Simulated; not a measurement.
Cost and result for the atomization energy of C4H7NS (`CC1(S)CC=N1`) (13 atoms, 13 bonds).

```
atom    x (Å)    y (Å)    z (Å)
  C1   0.7821  -0.6631  -1.0978
  C2  -0.2535  -0.3075  -0.0621
  S3  -1.0103  -1.7703   0.7059
  C4   0.1014   0.8591   0.9072
  C5  -1.0368   1.4897   0.1768
  N6  -1.3562   0.5343  -0.6121
  H7   1.6143  -1.2067  -0.6449
  H8   1.1736   0.2462  -1.5624
  H9   0.3370  -1.2881  -1.8726
 H10   0.1449  -2.3273   1.1063
 H11   1.0851   1.3134   0.7632
 H12  -0.0626   0.6553   1.9660
 H13  -1.5190   2.4650   0.2266
```

Charge 0, multiplicity 1. The geometry is a stationary point of PBE0-D4/def2-TZVP. It is one conformer, not always the lowest. Program: an electronic-structure code. All runs use 4 threads of an Intel Xeon 6975P-C on a shared host. Times are those of one run each, without the atoms' runs, and a repeat can differ threefold. Electronic energies, without spin–orbit coupling; frozen cores. CCSD(T)/CBS adds CCSD(T) − MP2 in def2-TZVPP to the MP2 limit, and its time is that of the two runs behind it. T1 = 0.011. B3LYP takes the VWN-RPA correlation (the form of Gaussian; ORCA's B3LYP/G). HSE06 is the plane-wave form, built on full-range PBE exchange.

CCSD(T)/CBS is a level of theory with its own doubt, some kJ/mol a heavy atom from the limit and from the frozen cores, so smaller differences don't rank the functionals.

| level | functions | wall time |
| --- | --- | --- |
| LDA (SPW92)/def2-TZVPP | 295 | 1.1 s |
| PBE-D4/def2-TZVPP (with forces) | 295 | 1.9 s |
| PBE0-D4/def2-TZVPP | 295 | 2.2 s |
| BHLYP-D4/def2-TZVPP | 295 | 2.3 s |
| HSE06-D4/def2-TZVPP | 295 | 2.5 s |
| CAM-B3LYP-D4/def2-TZVPP | 295 | 2.7 s |
| r2SCANh-D4/def2-TZVPP | 295 | 3.4 s |
| CCSD(T)/def2-SVP | 123 | 3.5 s |
| B3LYP-D4/def2-TZVPP (with forces) | 295 | 3.6 s |
| PBE-QIDH/def2-TZVPP | 295 | 5.5 s |
| MP2/def2-QZVPP | 565 | 23 s |
| CCSD(T)/def2-TZVPP | 295 | 2.5 min |
| CCSD(T)/CBS(def2) | – | 2.9 min |

(1) What atomization energy does each give, and how far from CCSD(T)/CBS? (Best estimate.)

Answers

(1) The calculation gave: 
```
                            level  atomization (kJ/mol)  difference from CCSD(T)/CBS  per bond
           LDA (SPW92)/def2-TZVPP                5999.6                        841.3      64.7
  PBE-D4/def2-TZVPP (with forces)                5338.5                        180.2      13.9
               PBE0-D4/def2-TZVPP                5226.0                         67.7       5.2
              BHLYP-D4/def2-TZVPP                4988.4                       -169.9     -13.1
              HSE06-D4/def2-TZVPP                5230.0                         71.7       5.5
          CAM-B3LYP-D4/def2-TZVPP                5179.2                         20.9       1.6
            r2SCANh-D4/def2-TZVPP                5139.7                        -18.6      -1.4
                 CCSD(T)/def2-SVP                4911.8                       -246.5     -19.0
B3LYP-D4/def2-TZVPP (with forces)                5164.6                          6.3       0.5
              PBE-QIDH/def2-TZVPP                5158.5                          0.2       0.0
                   MP2/def2-QZVPP                5202.9                         44.6       3.4
               CCSD(T)/def2-TZVPP                5020.1                       -138.2     -10.6
                CCSD(T)/CBS(def2)                5158.3                          0.0       0.0
```

From PBE to PBE0 (25 % exact exchange), in def2-TZVPP and without D4, the atomization energy moves by −107.4 kJ/mol: exact exchange takes away binding that semilocal exchange gives to molecules. In def2-TZVPP, CCSD(T) changes the Hartree–Fock value by +1384.1 kJ/mol (the triples alone add +96.9 kJ/mol) and MP2 changes it by +1485.6 kJ/mol; breaking electron pairs costs correlation energy, which Hartree–Fock lacks. At CCSD(T), def2-SVP lies −246.5 kJ/mol from the extrapolated value and def2-TZVPP −138.2 kJ/mol: correlation converges slowly with the basis, and small sets miss more of it in the bonded molecule than in its fragments.
